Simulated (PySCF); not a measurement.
Donors bound to Al(CH3)3. Isolated molecules, 0 K electronic values unless said otherwise. One relaxed conformer stands for each flexible species; it need not be the lowest. Strings in code marks are SMILES. All members: neutral, multiplicity 1. Level: M06-2X/def2-TZVP // PBE0-D3(BJ)/def2-SVP (PySCF), beside PBE-D3(BJ)/def2-TZVP // PBE0-D3(BJ)/def2-SVP (PySCF) at the same geometries. 

| species | HOMO–LUMO gap, PBE (eV) | HOMO–LUMO gap, M06-2X (eV) |
|---|---|---|
| [Al(CH3)3(CO)] | 3.15 | 7.61 |
| [Al(CH3)3(H2O)] | 4.39 | 8.33 |
| [Al(CH3)3(S(CH3)2)] | 4.83 | 9.06 |
| `CSC` | 5.04 | 9.27 |
| `CN(C)C` | 5.10 | 9.24 |
| `S` | 5.71 | withheld |
| `CO` | 6.38 | 11.28 |
| `COC` | 6.40 | 11.08 |

### Question
Fit y = a + b·x, y being the HOMO–LUMO gap at the first level, to the 7 complete rows by least squares, with x = the PBE value in eV. Give a, b and the rms residual, and predict the withheld value.

### Answer
Means of the 7 rows: x̄ = 5.0414, ȳ = 9.41 eV. Σ(x − x̄)² = 7.6875 and Σ(x − x̄)(y − ȳ) = 8.9443, so b = 1.163 and a = ȳ − b·x̄ = 3.547 eV. The rms residual is 0.255 eV. At x = 5.71 the line gives 10.19 eV. The run for `S` gave 10.18 eV, so the line is off by 0.01 eV, within twice the rms residual.

Codes: PySCF.
